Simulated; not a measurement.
Input (PBE0/def2-TZVP):

Input:
```yaml
crystal:
  periodic: [false, false, false]
  atoms:
    - {symbol: Li, position_ang: [0.00000000, 0.00000000, 0.00000000]}
basis:
  gaussian:
    orbitals: def2-TZVP
hamiltonian:
  xc: {name: PBE0}
total_charge: -1
scf: {lower_state_search: full}
```

Output:

```
Functional definition: PBE0
integrals: 0.00 GiB planned
122 factors; their error is unknown
mean field: 0.04 GiB planned
mean field evaluation 1: about -203.5245 eV, gradient 8.4e-1 eV
mean field evaluation 2: about -203.5254 eV, gradient 1.3e-1 eV
mean field evaluation 4: about -203.5237 eV, gradient 2.4e-2 eV
mean field evaluation 8: about -203.5237 eV, gradient 4.2e-6 eV
mean field -203.52369854 eV, -7.4793579681 hartree, gradient 4.1e-6 eV, S^2 0.000000; 0 other end points of the search recorded, 0 dependent functions left out
reference -203.52371246 eV, -7.4793584796 hartree; 2, 2 occupied and 12, 12 virtual orbitals, 122 factors
Total energy: -203.52371246 eV, -7.4793584796 hartree
```
